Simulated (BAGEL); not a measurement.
# RI-MP2/cc-pVTZ (density fitting with cc-pvqz-jkfit) run of SiHCl (SMILES [SiH]Cl)

What is the energy change on altering one bond length of SiHCl at RI-MP2/cc-pVTZ (density fitting with cc-pvqz-jkfit)? 

The results are computed with BAGEL 1.2.2.

2 further runs of the same task are left out: 2 set aside as unsound or not needed.

### 1 The system as given

The species is SiHCl (3 atoms), meant as a singlet with charge 0. SMILES: `[SiH]Cl`. The shape is that of a PBE0-D4/def2-TZVP optimisation.

Bond lengths: Si1–Cl2 2.077 Å, Si1–H3 1.529 Å. Angles: Cl2–Si1–H3 94.7°.

### 2 A single-point energy at RI-MP2/cc-pVTZ (density fitting with cc-pvqz-jkfit)

mp2.json

```json
{ "bagel": [

{
  "title": "molecule",
  "basis": "cc-pvtz.json",
  "df_basis": "cc-pvqz-jkfit",
  "angstrom": true,
  "geometry": [
    { "atom": "Si", "xyz": [   -0.548300,    0.570970,   -0.233910 ] },
    { "atom": "Cl", "xyz": [    1.275420,    0.352820,    0.736230 ] },
    { "atom": "H", "xyz": [   -0.727130,   -0.923790,   -0.502320 ] }
  ]
},
{
  "title": "hf",
  "charge": 0
},
{
  "title": "mp2",
  "charge": 0,
  "ncore": 10
}

]}
```

The basis set cc-pVTZ is read from a file made from the Basis Set Exchange's data (not shown).

Run with:

```
BAGEL_NUM_THREADS=1 BAGEL mp2.json > mp2.out
```

The log of the run:

```text
* using 1 threads per process

  ===============================================================
  ===============================================================

  *** Geometry ***

  { "atom" : "Si", "xyz" : [     -1.036137,      1.078977,     -0.442026 ] },
  { "atom" : "Cl", "xyz" : [      2.410194,      0.666733,      1.391273 ] },
  { "atom" : "H", "xyz" : [     -1.374077,     -1.745710,     -0.949247 ] },

  Number of auxiliary basis functions:      347

  Since a DF basis is specified, we compute 2- and 3-index integrals:
    o Being stored without compression. Storage requirement is 0.019 GB

  Number of basis functions:       82
  Number of electrons      :       32

    * METHOD: MOLECULE                             0.16

  *** RHF ***

  === Nuclear Repulsion ===
    68.8355159980

      * DIIS with orbital gradients will be used.

  === RHF iteration (cc-pvtz.json) ===
      0       -749.00420723          0.00773191           0.04
      1       -749.03505284          0.00336819           0.04
      2       -749.04029094          0.00093361           0.04
      3       -749.04099192          0.00015631           0.03
      4       -749.04101811          0.00006684           0.03
      5       -749.04102258          0.00001859           0.03
      6       -749.04102292          0.00000493           0.03
      7       -749.04102295          0.00000119           0.04
      8       -749.04102295          0.00000049           0.04
      9       -749.04102295          0.00000014           0.03
     10       -749.04102295          0.00000004           0.04
     11       -749.04102295          0.00000002           0.03
     12       -749.04102295          0.00000001           0.04
    * SCF iteration converged.

    * Permanent dipole moment:
           (    0.423871,     0.080349,     0.240459) a.u.

    * METHOD: HF                                   0.57

  *** RHF ***

  === Nuclear Repulsion ===
    68.8355159980

      * DIIS with orbital gradients will be used.

  === RHF iteration (cc-pvtz.json) ===
      0       -749.04102295          0.00000000           0.04
    * SCF iteration converged.

    * Permanent dipole moment:
           (    0.423871,     0.080350,     0.240459) a.u.

  === DF-MP2 calculation ===

    * freezing 10 orbitals
    * 3-index integral transformation done
    * assembly done

      MP2 correlation energy:   -0.2885026176      0.02

      MP2 total energy:       -749.3295255686

    * METHOD: MP2                                  0.09

  ===============================================================
```

Run time: 2.8 s. Hardware: 1 thread of Intel Xeon 6975P-C (Granite Rapids), shared host; peak memory 0.08 GiB.

### 3 The distorted shape

calc.json

```json
{ "bagel": [

{
  "title": "molecule",
  "basis": "cc-pvtz.json",
  "df_basis": "cc-pvqz-jkfit",
  "angstrom": "true",
  "geometry": [
    { "atom": "Si", "xyz": [   -1.095375,    0.636410,   -0.524930 ] },
    { "atom": "Cl", "xyz": [    1.275420,    0.352820,    0.736230 ] },
    { "atom": "H", "xyz": [   -1.274205,   -0.858350,   -0.793340 ] }
  ]
},
{
  "title": "hf"
},
{
  "title": "mp2",
  "ncore": 10
}

]}
```

The basis set cc-pVTZ is read from a file made from the Basis Set Exchange's data (not shown).

Run with:

```
BAGEL_NUM_THREADS=1 BAGEL calc.json > calc.out
```

The log of the run:

```text
* using 1 threads per process

  ===============================================================
  ===============================================================

  *** Geometry ***

  { "atom" : "Si", "xyz" : [     -2.069959,      1.202641,     -0.991974 ] },
  { "atom" : "Cl", "xyz" : [      2.410194,      0.666733,      1.391273 ] },
  { "atom" : "H", "xyz" : [     -2.407898,     -1.622046,     -1.499195 ] },

  Number of auxiliary basis functions:      347

  Since a DF basis is specified, we compute 2- and 3-index integrals:
    o Being stored without compression. Storage requirement is 0.019 GB

  Number of basis functions:       82
  Number of electrons      :       32

    * METHOD: MOLECULE                             0.17

  *** RHF ***

  === Nuclear Repulsion ===
    54.2877100931

      * DIIS with orbital gradients will be used.

  === RHF iteration (cc-pvtz.json) ===
      0       -748.91428047          0.01055341           0.05
      1       -748.97211490          0.00560478           0.04
      2       -748.98972926          0.00108716           0.05
      3       -748.99084690          0.00025165           0.04
      4       -748.99094782          0.00011757           0.04
      5       -748.99096788          0.00003854           0.04
      6       -748.99097009          0.00000952           0.04
      7       -748.99097021          0.00000290           0.04
      8       -748.99097022          0.00000128           0.04
      9       -748.99097022          0.00000045           0.04
     10       -748.99097022          0.00000014           0.04
     11       -748.99097022          0.00000006           0.04
     12       -748.99097022          0.00000003           0.04
     13       -748.99097022          0.00000001           0.03
     14       -748.99097022          0.00000000           0.03
    * SCF iteration converged.

    * Permanent dipole moment:
           (    1.937584,    -0.052145,     1.051240) a.u.

    * METHOD: HF                                   0.75

  *** RHF ***

  === Nuclear Repulsion ===
    54.2877100931

      * DIIS with orbital gradients will be used.

  === RHF iteration (cc-pvtz.json) ===
      0       -748.99097022          0.00000000           0.03
    * SCF iteration converged.

    * Permanent dipole moment:
           (    1.937584,    -0.052145,     1.051240) a.u.

  === DF-MP2 calculation ===

    * freezing 10 orbitals
    * 3-index integral transformation done
    * assembly done

      MP2 correlation energy:   -0.2857754690      0.01

      MP2 total energy:       -749.2767456914

    * METHOD: MP2                                  0.08

  ===============================================================
```

It took 3.3 s on 1 thread of Intel Xeon 6975P-C (Granite Rapids), shared host; peak memory 0.14 GiB.

### 4 Summary of results

Level: RI-MP2/cc-pVTZ (density fitting with cc-pvqz-jkfit), 10 core orbitals frozen.

| quantity | value |
| --- | --- |
| first shape: total energy | -749.32953 Eh |
| first shape: correlation energy (10 core orbitals frozen) | -288.5 mEh |
| distorted shape: total energy | -749.27675 Eh |
| distorted shape: correlation energy (10 core orbitals frozen) | -285.8 mEh |
| energy change with the Si1–Cl2 bond stretched from 2.077 to 2.700 Å | 1.436 eV |

What this shows: With the Si1–Cl2 bond stretched from 2.077 to 2.700 Å the energy rises by 1.44 eV (139 kJ/mol). The first shape isn't relaxed at this level, so the change isn't measured from a minimum.
